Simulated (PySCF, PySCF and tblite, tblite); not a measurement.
# C₃H₇F: conformers and averaged spectra, part 4 of 4

PySCF and tblite. Atoms count from 0. The steps go on from the part before.

### Step 26. Single-point energy, conformer 1: PBE0/def2-TZVP in water

What the job is given:

```
{"job": {"xc": "PBE0", "basis": "def2-TZVP", "solvent": "water", "kind": "sp"}, "charge": 0, "multiplicity": 1}
C      1.194903    -0.476029     0.088483
C      0.136529     0.599574    -0.093412
C     -1.272677     0.055237    -0.084709
F     -1.537496    -0.574827     1.109819
H      1.162535    -1.212121    -0.731116
H      2.206814    -0.045690     0.112850
H      1.032975    -1.019519     1.030817
H      0.285073     1.136384    -1.046256
H      0.222871     1.356470     0.704657
H     -2.011325     0.864318    -0.219958
H     -1.414777    -0.681126    -0.897140
```

The program printed:

```text
coarse grid: 8688 points
cycle   1  E = -218.1802392849  dE =  1.669e-01  |g| = 4.901e-01  |ddm| = 2.131e+00
cycle   2  E = -218.1548762203  dE =  2.536e-02  |g| = 6.533e-01  |ddm| = 7.501e-01
cycle   3  E = -218.2237112590  dE = -6.884e-02  |g| = 5.268e-02  |ddm| = 4.513e-01
cycle   4  E = -218.2240803460  dE = -3.691e-04  |g| = 2.703e-02  |ddm| = 4.296e-02
cycle   5  E = -218.2242337350  dE = -1.534e-04  |g| = 3.544e-03  |ddm| = 1.791e-02
cycle   6  E = -218.2242363124  dE = -2.577e-06  |g| = 4.788e-04  |ddm| = 2.613e-03
final grid: 82832 points
cycle   7  E = -218.2211382554  dE = -5.672e-05  |g| = 6.946e-03  |ddm| = 3.671e-02
cycle   8  E = -218.2211338938  dE =  4.362e-06  |g| = 8.394e-03  |ddm| = 9.522e-03
cycle   9  E = -218.2211494286  dE = -1.553e-05  |g| = 8.488e-04  |ddm| = 5.053e-03
cycle  10  E = -218.2211495179  dE = -8.930e-08  |g| = 2.898e-04  |ddm| = 7.136e-04
cycle  11  E = -218.2211495309  dE = -1.298e-08  |g| = 3.746e-05  |ddm| = 2.040e-04
cycle  12  E = -218.2211495312  dE = -2.662e-10  |g| = 1.355e-05  |ddm| = 3.368e-05
converged SCF energy = -218.2211495312
```

It took 4 s on 1 thread of Arm Neoverse V2, shared host; peak memory 0.72 GiB.

Key values: HOMO -9.08 eV, LUMO 1.55 eV; dipole 2.22 D.

### Step 27. Shieldings, conformer 2: PBE0/pcSseg-1 in water

What the job is given:

```
{"job": {"xc": "PBE0", "basis": "pcSseg-1", "solvent": "water", "kind": "nmr", "pop": false}, "charge": 0, "multiplicity": 1}
C     -1.275681     0.101193    -0.257856
C      0.061538    -0.592645    -0.058196
C      1.169743     0.375476     0.284090
F      2.352570    -0.294827     0.473574
H     -2.065553    -0.621601    -0.507793
H     -1.593398     0.636298     0.651409
H     -1.231165     0.837686    -1.076310
H      0.350904    -1.144559    -0.967732
H     -0.006957    -1.339464     0.750104
H      1.311517     1.113028    -0.526364
H      0.931909     0.932086     1.209111
```

The program printed:

```text
coarse grid: 8688 points
cycle   1  E = -218.0404231375  dE =  1.736e-01  |g| = 4.633e-01  |ddm| = 2.597e+00
cycle   2  E = -218.0256689859  dE =  1.475e-02  |g| = 5.780e-01  |ddm| = 6.373e-01
cycle   3  E = -218.0790986029  dE = -5.343e-02  |g| = 4.141e-02  |ddm| = 3.538e-01
cycle   4  E = -218.0793345294  dE = -2.359e-04  |g| = 2.189e-02  |ddm| = 3.716e-02
cycle   5  E = -218.0794396369  dE = -1.051e-04  |g| = 2.562e-03  |ddm| = 1.644e-02
cycle   6  E = -218.0794409332  dE = -1.296e-06  |g| = 8.244e-04  |ddm| = 1.943e-03
final grid: 82832 points
cycle   7  E = -218.1101309626  dE = -2.500e-05  |g| = 7.051e-03  |ddm| = 1.687e-02
cycle   8  E = -218.1101254067  dE =  5.556e-06  |g| = 8.990e-03  |ddm| = 1.103e-02
cycle   9  E = -218.1101427091  dE = -1.730e-05  |g| = 7.604e-04  |ddm| = 5.807e-03
cycle  10  E = -218.1101427981  dE = -8.902e-08  |g| = 1.537e-04  |ddm| = 5.700e-04
cycle  11  E = -218.1101428016  dE = -3.483e-09  |g| = 2.969e-05  |ddm| = 9.612e-05
cycle  12  E = -218.1101428018  dE = -1.780e-10  |g| = 1.077e-05  |ddm| = 2.548e-05
converged SCF energy = -218.1101428018

GIAO shielding tensors (ppm)
atom      isotropic    diamagn.    paramagn.     s11        s22        s33       span
  0 C      176.139     247.819     -71.680    169.704    170.905    187.809     18.105
  1 C      158.156     247.535     -89.380    141.924    162.632    169.911     27.986
  2 C       97.478     244.246    -146.769     55.728     78.153    158.551    102.823
  3 F      419.922     471.765     -51.843    388.913    407.381    463.473     74.561
  4 H       30.081      28.697       1.385     25.836     27.430     36.978     11.142
  5 H       30.516      29.658       0.858     26.274     28.387     36.888     10.613
  6 H       30.519      29.651       0.868     26.276     28.390     36.892     10.616
  7 H       29.601      30.132      -0.531     25.635     28.589     34.580      8.945
  8 H       29.617      30.147      -0.530     25.641     28.625     34.584      8.943
  9 H       26.791      29.071      -2.279     22.673     27.996     29.705      7.032
 10 H       26.802      29.084      -2.282     22.647     28.035     29.724      7.077
```

It took 4.3 s on 1 thread of Arm Neoverse V2, shared host; peak memory 0.51 GiB.

This run: HOMO -9.03 eV, LUMO 1.75 eV; dipole 2.27 D.

### Step 28. Single-point energy, conformer 2: PBE0/def2-TZVP in water

Changed since step 27:

```diff
@@ -1,2 +1,2 @@
-{"job": {"xc": "PBE0", "basis": "pcSseg-1", "solvent": "water", "kind": "nmr", "pop": false}, "charge": 0, "multiplicity": 1}
+{"job": {"xc": "PBE0", "basis": "def2-TZVP", "solvent": "water", "kind": "sp"}, "charge": 0, "multiplicity": 1}
 C     -1.275681     0.101193    -0.257856
```

The program printed:

```text
coarse grid: 8688 points
cycle   1  E = -218.1822947529  dE =  1.686e-01  |g| = 4.823e-01  |ddm| = 2.147e+00
cycle   2  E = -218.1605457479  dE =  2.175e-02  |g| = 6.320e-01  |ddm| = 8.887e-01
cycle   3  E = -218.2239189730  dE = -6.337e-02  |g| = 5.161e-02  |ddm| = 5.463e-01
cycle   4  E = -218.2242654382  dE = -3.465e-04  |g| = 2.738e-02  |ddm| = 4.285e-02
cycle   5  E = -218.2244258069  dE = -1.604e-04  |g| = 2.965e-03  |ddm| = 1.821e-02
cycle   6  E = -218.2244274922  dE = -1.685e-06  |g| = 7.696e-04  |ddm| = 2.005e-03
final grid: 82832 points
cycle   7  E = -218.2210223349  dE = -5.461e-05  |g| = 6.734e-03  |ddm| = 3.989e-02
cycle   8  E = -218.2210179324  dE =  4.402e-06  |g| = 8.244e-03  |ddm| = 9.067e-03
cycle   9  E = -218.2210327364  dE = -1.480e-05  |g| = 8.865e-04  |ddm| = 4.924e-03
cycle  10  E = -218.2210328389  dE = -1.026e-07  |g| = 2.664e-04  |ddm| = 9.230e-04
cycle  11  E = -218.2210328500  dE = -1.109e-08  |g| = 3.491e-05  |ddm| = 2.101e-04
cycle  12  E = -218.2210328502  dE = -2.270e-10  |g| = 1.511e-05  |ddm| = 3.483e-05
converged SCF energy = -218.2210328502
```

Wall time 4 s (1 thread of Arm Neoverse V2, shared host); peak memory 0.71 GiB.

Key values: HOMO -9.02 eV, LUMO 1.50 eV; dipole 2.24 D.

### Step 29. The ensemble: properties at PBE0/pcSseg-1 in water

What the job is given:

```
{"job": {"study": "conf", "smiles": "CCCF", "search": {"seed": 4433, "n_embed": 90, "ff_keep": 14, "window": 4.0, "nmax": 5, "temps": [200, 250, 298.15, 350, 400], "t_ref": 298.15, "order": 0.0005, "geom": true}, "level": {"nmr": {"xc": "PBE0", "basis": "pcSseg-1", "solvent": "water"}, "sp": {"xc": "PBE0", "basis": "def2-TZVP", "solvent": "water"}}, "kind": "conf"}, "charge": 0, "multiplicity": 1}
C      1.194903    -0.476029     0.088483
C      0.136529     0.599574    -0.093412
C     -1.272677     0.055237    -0.084709
F     -1.537496    -0.574827     1.109819
H      1.162535    -1.212121    -0.731116
H      2.206814    -0.045690     0.112850
H      1.032975    -1.019519     1.030817
H      0.285073     1.136384    -1.046256
H      0.222871     1.356470     0.704657
H     -2.011325     0.864318    -0.219958
H     -1.414777    -0.681126    -0.897140
```

The program printed:

```text
conformer  sym    E(xTB)   E(DFT)   G(298.15 K)  weight  dipole/D
    1     C1      0.279    0.000    0.000   0.6851    2.220
    2     Cs      0.000    0.096    0.461   0.3149    2.236

mean shielding (ppm) by class
class atoms           200 K      250 K   298.15 K      350 K      400 K
  0 C  0            174.107    174.135    174.153    174.167    174.177
  1 C  1            157.926    157.929    157.931    157.933    157.934
  2 C  2             98.111     98.102     98.096     98.092     98.089
  3 F  3            428.008    427.898    427.824    427.768     427.73
  4 H  4,5,6         30.244     30.246     30.247     30.248     30.248
  5 H  7,8           29.666     29.665     29.665     29.664     29.664
  6 H  9,10          26.704     26.705     26.706     26.707     26.707
```

It took 17 s on 1 thread of Arm Neoverse V2, shared host. This counts the runs that the step sums up.

Against the first level, at 298 K (shifts, ppm; largest changes first):

| atoms | PBE0/pcSseg-1 | PBE0/pcSseg-1 in water | change |
| --- | --- | --- | --- |
| F3 | -241.9 | -247.2 | -5.3 |
| C2 | 85.3 | 87.4 | +2.1 |
| C1 | 27.0 | 27.6 | +0.6 |
| C0 | 11.1 | 11.3 | +0.2 |
| H9, H10 | 4.35 | 4.53 | +0.19 |
| H7, H8 | 1.50 | 1.57 | +0.08 |
| H4, H5, H6 | 1.01 | 0.99 | -0.02 |

Weights: from PBE0/def2-TZVP energies 1: 72 %, 2: 28 %; from PBE0/def2-TZVP in water energies 1: 69 %, 2: 31 % (with a dispersion term where the level has one and the same thermal terms, so they don't follow from the SCF energies alone). Times: 17 s and 17 s.

### Step 30. Results

What follows sums up all 4 parts.

```
                           quantity                                                value
                         conformers  2; the first in weight is no. 1 (C1), 72 % at 298 K
            root-mean-square dipole                                               1.77 D
averaged 13C shifts (PBE0/pcSseg-1)                                 85.3, 27.0, 11.1 ppm
 averaged 1H shifts (PBE0/pcSseg-1)                                 4.35, 1.50, 1.01 ppm
averaged 19F shifts (PBE0/pcSseg-1)                                           -241.9 ppm
```

What this shows: Conformer 1 leads with 72 % at 298 K, and its share goes from 75 % at 200 K to 70 % at 400 K. xTB puts no. 2 lowest, DFT no. 1. Among conformers over 5 %, H4, H5, H6 differ by 0.27 ppm, while the average moves by 0.01 ppm from 200 to 400 K. Between PBE0/pcSseg-1 and PBE0/pcSseg-1 in cyclohexane, F3 changes most, by 2.2 ppm; the energies behind both averages, dispersion terms included where typed, rank the same conformer first. Between PBE0/pcSseg-1 and PBE0/pcSseg-1 in chloroform, F3 changes most, by 3.8 ppm; the energies behind both averages, dispersion terms included where typed, rank the same conformer first. Between PBE0/pcSseg-1 and PBE0/pcSseg-1 in acetone, F3 changes most, by 5.0 ppm; the energies behind both averages, dispersion terms included where typed, rank the same conformer first. Going from PBE0/pcSseg-1 to PBE0/pcSseg-1 in water moves F3 most, by 5.3 ppm; the energies behind both averages, dispersion terms included where typed, rank the same conformer first.
